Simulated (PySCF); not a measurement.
Isomers of C6H7N, mass 93.058 u with the commonest isotopes. Level of theory: PBE0/pcSseg-1 in PySCF (dipole) on a GFN2-xTB geometry, gas phase. One conformer each, none proved a minimum here; rigid rotors.

Question: Order these by dipole moment, largest first.
A. `Cc1cccnc1`
B. `Nc1ccccc1`
C. `Cc1ccncc1`
D. `[CH:1]#[C:2][CH2:3][CH2:4][CH2:5][C:6]#[N:7]` with C2–C3–C4–C5 65°, C3–C4–C5–C6 66°
E. `c1(C)ccccn1`
F. `C=C1CC[C@H]1C#N`

Answer: F (4.20 D), D (3.78 D), C (2.75 D), A (2.47 D), E (1.94 D), B (1.78 D).

Question: Order these by out-of-plane moment Σ m c² = (Ia + Ib − Ic)/2, largest first.
A. `c1cc(cnc1)C`
B. `[CH:1]#[C:2][CH2:3][CH2:4][CH2:5][C:6]#[N:7]` with C2–C3–C4–C5 65°, C3–C4–C5–C6 66°
C. `NC1=CC=CC=C1`
D. `C=C1CC[C@H]1C#N`

Answer: B (38.57 u·Å²), D (17.09 u·Å²), A (1.56 u·Å²), C (0.16 u·Å²).

Question: Order these by rotational constant A, smallest first.
A. `[CH:1]#[C:2][CH2:3][CH2:4][CH2:5][C:6]#[N:7]` with C2–C3–C4–C5 65°, C3–C4–C5–C6 66°
B. `CC1=CC=CN=C1`
C. `C=C1CC[C@H]1C#N`
D. `Cc1ccncc1`

Answer: C (4237 MHz), A (5081 MHz), B (5778 MHz), D (5925 MHz).

```csv
SMILES,point group,Ia (u·Å²),Ib (u·Å²),Ic (u·Å²),κ,μa (D),μb (D),μc (D)
C#CCCCC#N,C1,99.45,332.05,354.36,-0.95,2.43,2.34,1.70
Cc1cccnc1,–,87.47,192.68,277.02,-0.60,1.59,1.90,0.06
Cc1ccccn1,Cs,87.41,189.14,273.42,-0.58,0.70,1.81,0.00
C=C1CC[C@H]1C#N,C1,119.28,208.97,294.09,-0.44,3.85,1.11,1.24
Nc1ccccc1,Cs,88.89,191.44,280.01,-0.57,1.54,0.00,0.89
Cc1ccncc1,Cs,85.30,196.48,278.67,-0.63,2.75,0.00,0.07
```

Cost: 6 timed runs behind this (PBE0/pcSseg-1 NMR shielding; inputs of 14 atoms) took 11 to 23 s of wall time each (median 17 s), on one thread (processor not recorded).
